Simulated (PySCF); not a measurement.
# One shape, several levels: CHClF2 (difluorochloromethane)

Wanted: a comparison of 6 runs (UPBE0/STO-6G, MP2/STO-6G, CCSDT(Q)/STO-6G, CCSDT/STO-6G, QCISD(T)/STO-6G, CISD/STO-6G) of CHClF2 (difluorochloromethane). Input form: a Python script.

The calculation is run with PySCF 2.14.0.

### 1 The structure to begin with

CHClF2 has 5 atoms, charge 0, and is taken as a singlet. SMILES: `FC(F)Cl`. The C2–H5 distance was set to 1.963 Å, away from the relaxed value. At this shape the atoms don't form one bonded unit as the SMILES string has it.

Bond lengths: F1–C2 1.334 Å, C2–F3 1.334 Å, C2–Cl4 1.763 Å. Angles: F1–C2–F3 108.3°, F1–C2–Cl4 109.7°, F3–C2–Cl4 109.7°.

### 2 A single-point energy at UPBE0/STO-6G (run 1)

geometry.xyz

```xyz
5

F     -0.328477    -1.355496     1.144296
C     -0.257977    -0.763796    -0.049704
F      0.476823    -1.533296    -0.854904
Cl    -1.878377    -0.578496    -0.718804
H      0.568600     1.007800     0.125800
```

job.py

```python
from pyscf import gto, dft

system = gto.M(
    atom='geometry.xyz',
    max_memory=1860,
    charge=0,
    verbose=3,
    basis='sto-6g',
    spin=0,
)

mf = dft.UKS(system, xc='pbe0')
mf.grids.level = 5
mf.conv_tol = 1e-10
mf.kernel()
if not mf.converged:
    mf = mf.newton().run(mf.mo_coeff, mf.mo_occ)
for _ in range(3):
    mo, _, stable, _ = mf.stability(return_status=True)
    if stable:
        break
    mf.kernel(mf.make_rdm1(mo, mf.mo_occ))

e_final = mf.e_tot
print('E = %.10f Eh' % e_final)
```

Started as:

```
$ OMP_NUM_THREADS=1 python job.py
```

The log of the run:

```text
converged SCF energy = -695.384838651061  <S^2> = 1.7447377e-11  2S+1 = 1
<class 'pyscf.dft.uks.UKS'> wavefunction has an internal instability
converged SCF energy = -695.387038098214  <S^2> = 0.29570719  2S+1 = 1.4774399
<class 'pyscf.dft.uks.UKS'> wavefunction is stable in the internal stability analysis
E = -695.3870380982 Eh
```

Run time: 42 s. Hardware: 1 thread of Arm Neoverse V1, shared host; peak memory 0.43 GiB.

### 3 A single-point energy at MP2/STO-6G (run 2)

job.py

```python
from pyscf import gto, scf, mp

system = gto.Mole()
system.atom = '''
F     -0.620732    -2.561516     2.162406
C     -0.487506    -1.443365    -0.093927
F      0.901065    -2.897510    -1.615534
Cl    -3.549618    -1.093199    -1.358343
H      1.074498     1.904466     0.237728
'''
system.unit = 'bohr'
system.max_memory = 1860
system.basis = 'sto-6g'
system.charge = 0
system.verbose = 3
system.build()

mf = scf.RHF(system)
mf.conv_tol = 1e-10
mf.kernel()
if not mf.converged:
    mf = mf.newton().run(mf.mo_coeff, mf.mo_occ)

pt = mp.MP2(mf, frozen=8).run()
energy = pt.e_tot
print('Final energy', energy)
```

Started as:

```
$ OMP_NUM_THREADS=1 python job.py
```

The log of the run:

```text
converged SCF energy = -694.070351907833
E(RMP2) = -694.207222942704  E_corr = -0.136871034871274
E(SCS-RMP2) = -694.217331062079  E_corr = -0.146979154246261
Final energy -694.2072229427043
```

Run time: 1.2 s. Hardware: 1 thread of Arm Neoverse V1, shared host; peak memory 0.12 GiB.

### 4 A single-point energy at CCSDT(Q)/STO-6G (run 3)

calc.py

```python
from pyscf import gto, cc

mol = gto.M(
    atom='''
F     -0.328477    -1.355496     1.144296
C     -0.257977    -0.763796    -0.049704
F      0.476823    -1.533296    -0.854904
Cl    -1.878377    -0.578496    -0.718804
H      0.568600     1.007800     0.125800
''',
    verbose=3,
    basis='sto-6g',
    max_memory=1860,
    spin=0,
)

calc0 = mol.RHF()
calc0.conv_tol = 1e-10
calc0.kernel()
if not calc0.converged:
    calc0 = calc0.newton().run(calc0.mo_coeff, calc0.mo_occ)

mycc = cc.CCSDT(calc0, frozen=8)
mycc.kernel()
e_bracket, e_q = mycc.ccsdt_q()
etot = mycc.e_tot + e_q
print('E = %.10f Eh' % etot)
```

Started as:

```
$ OMP_NUM_THREADS=1 python calc.py
```

The log of the run:

```text
converged SCF energy = -694.070351884422
_make_eris_incore_RCCSDT

WARN: A large `blksize` is being used, which may cause large memory consumption
      for storing contraction intermediates. If memory is sufficient, consider using
      `pyscf.cc.rccsdt_highm.RCCSDT` instead.

RCCSDT converged
E(RCCSDT) = -694.2665064792576   E_corr = -0.1961545948359882
E_corr(same-spin) = -0.0203178113947067
E_corr(oppo-spin) = -0.175836783441282
_make_eris_incore_RCCSDT
E = -694.2671204602 Eh
```

Run time: 9.6 s. Hardware: 1 thread of Arm Neoverse V1, shared host; peak memory 0.12 GiB.

Runs 4 to 5 aren't shown in full; the table further down has their settings and results.

### 5 The energy at CISD/STO-6G (run 6)

calc.py

```python
from pyscf import gto, scf, ci

system = gto.M(
    atom='''
F       -0.328477      -1.355496       1.144296
C       -0.257977      -0.763796      -0.049704
F        0.476823      -1.533296      -0.854904
Cl      -1.878377      -0.578496      -0.718804
H        0.568600       1.007800       0.125800
''',
    max_memory=1860,
    verbose=3,
    charge=0,
    spin=0,
    basis='sto-6g',
)

myscf = scf.RHF(system)
myscf.conv_tol = 1e-10
myscf.kernel()
if not myscf.converged:
    myscf = myscf.newton().run(myscf.mo_coeff, myscf.mo_occ)

cisd = ci.CISD(myscf, frozen=8)
cisd.kernel()
e_final = cisd.e_tot
print('E = %.10f Eh' % e_final)
```

Started as:

```
$ OMP_NUM_THREADS=1 python calc.py
```

The log of the run:

```text
converged SCF energy = -694.070351884422
E(RCISD) = -694.2426525287952  E_corr = -0.1723006443736974
E = -694.2426525288 Eh
```

It took 1.2 s on 1 thread of Arm Neoverse V1, shared host; peak memory 0.1 GiB.

### 6 All runs side by side

```
run            level  integration grid  follow instability  frozen core orbitals  energy (Eh)  dipole moment (D) of the reference  HOMO energy (eV)  LUMO energy (eV)  wall time
  1     UPBE0/STO-6G                 5                 yes                     –  -695.387038                                1.39             -5.36              0.28       42 s
  2       MP2/STO-6G                 –                   –                     8  -694.207223                                1.45             -8.78              3.80      1.2 s
  3  CCSDT(Q)/STO-6G                 –                   –                     8  -694.267120                                1.45             -8.78              3.80      9.6 s
  4     CCSDT/STO-6G                 –                   –                     8  -694.266506                                1.45             -8.78              3.80      3.9 s
  5  QCISD(T)/STO-6G                 –                   –                     8  -694.266219                                1.45             -8.78              3.80      1.2 s
  6      CISD/STO-6G                 –                   –                     8  -694.242653                                1.45             -8.78              3.80      1.2 s
```

### 7 Outcome

| quantity | value |
| --- | --- |
| run 6: total energy | -694.24265 Eh |
| run 6: dipole moment (Hartree–Fock density) | 1.45 D |
| run 6: HOMO energy (Hartree–Fock orbitals) | -8.78 eV |
| run 6: LUMO energy (Hartree–Fock orbitals) | 3.80 eV |
| run 6: HOMO–LUMO gap (Hartree–Fock orbitals) | 12.59 eV |
| run 6: correlation energy (8 core orbitals frozen) | -172.3 mEh |

What this shows: In runs 1, 2, 3, 4, 5, 6 the basis is minimal, so dipoles, gaps and forces are rough. Spin contamination of the reference: run 1 ⟨S²⟩ = 0.30. All runs together took 60 s, the longest 42 s.
